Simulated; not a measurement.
The structure below was handed to an optimiser as a first guess. C3H4 (intended: SMILES C1=CC1), H4 moved onto C3.

```xyz
7

C     -0.7733     0.8427     0.1047
C     -0.8365    -0.6026    -0.0132
C      0.3902     0.0702     0.0169
H      0.7919     1.1141    -0.0395
H     -1.4100    -1.5206    -0.0771
H      0.9388    -0.0321     0.9757
H      0.8987     0.1282    -0.9673
```
Charge 0, spin multiplicity 1.

Calculation: PBE-D3(BJ)/def2-TZVP, restricted.

After 30 energy evaluations the energy has fallen by 149.3 kcal/mol and it rearranges, SMILES C#CC. Against the start: No longer counted as bonds: C1–C3 (1.40 → 2.66 Å), C2–H5 (1.08 → 2.28 Å). Newly counted as bonds: C1–H5 (2.45 → 1.07 Å). The end point (C3v): minimum.

Final geometry:
```xyz
7

C     -1.6489    -0.4608     0.0149
C     -0.4825    -0.1348     0.0044
C      0.9169     0.2562    -0.0083
H      1.0233     1.3481     0.0758
H     -2.6796    -0.7487     0.0242
H      1.4630    -0.2009     0.8304
H      1.4076    -0.0592    -0.9412
```

The intended structure (SMILES C1=CC1) lies 19.2 kcal/mol higher at this level. Bonds are judged by distance (1.2 times the sum of covalent radii, 1.32 for bridging hydrogen, 1.5 where pieces are held stiffly; atoms across a flat four-ring of two O, N, S or halogen bridges, and doubly bridged s-block atoms, are not joined).
